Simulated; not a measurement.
Results of PBE-D3(BJ) (plane waves, PAW) for rock-salt SrSe.

Settings: plane-wave cutoff 520 eV, 10×10×10 k mesh, Fermi–Dirac smearing 0.01 eV, scalar-relativistic PAW data made under PBE.

Properties against volume:

```
V (Å³/atom)  P (GPa)  direct gap at Γ (eV)  smallest gap on the k mesh (eV)
-----------  -------  --------------------  -------------------------------
28.155          3.18                 3.374                            2.016
28.754          2.01                 3.267                            2.069
29.353          0.95                 3.166                            2.119
29.952          0.00                 3.068                            2.166
30.551         -0.85                 2.975                            2.209
31.150         -1.62                 2.886                            2.249
31.749         -2.31                 2.800                            2.286
```

The fundamental gap (2.17 eV at the equilibrium volume, with added k points) lies elsewhere than Γ–Γ.

Spin–orbit coupling is not included.

The program is an electronic-structure code.
